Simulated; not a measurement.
The multiplicity was assumed; other spin states weren't computed.

Cartesian coordinates (Å):
```xyz
25

Fe    -0.0052    -0.0001     0.0054
N      2.2622    -0.0467    -0.0025
H      2.7274     0.8750     0.0341
H      2.6547    -0.5593     0.8038
H      2.6923    -0.5104    -0.8197
N      0.0437     2.2667    -0.0093
H      0.4555     2.7131     0.8267
H      0.5949     2.6568    -0.7913
H     -0.8750     2.7286    -0.1106
N     -0.0596     0.0415     2.2650
H      0.8657     0.2105     2.6919
H     -0.6541     0.7892     2.6593
H     -0.3972    -0.8165     2.7315
N     -2.2649    -0.0382     0.0619
H     -2.7300     0.8210     0.3981
H     -2.6926    -0.2085    -0.8628
H     -2.6596    -0.7842     0.6582
N      0.0064    -2.2670    -0.0403
H      0.1102    -2.7273     0.8788
H     -0.8315    -2.7130    -0.4486
H      0.7861    -2.6589    -0.5934
N     -0.0005     0.0436    -2.2621
H      0.8181     0.5033    -2.6938
H     -0.0418    -0.8784    -2.7263
H     -0.8052     0.5593    -2.6540
```
Charge +2, spin multiplicity 5.

### Question
Estimate the charge on the central atom (Mulliken), total energy and highest occupied spin orbital that PBE-D3(BJ)/def2-TZVP // PBE-D3(BJ)/def2-SVP run with an electronic-structure code returns for this input.

### Answer

The charge on the central atom (Mulliken) is 0.67 e. The total energy is -1602.1874 Ha and the highest occupied spin orbital is -11.17 eV.
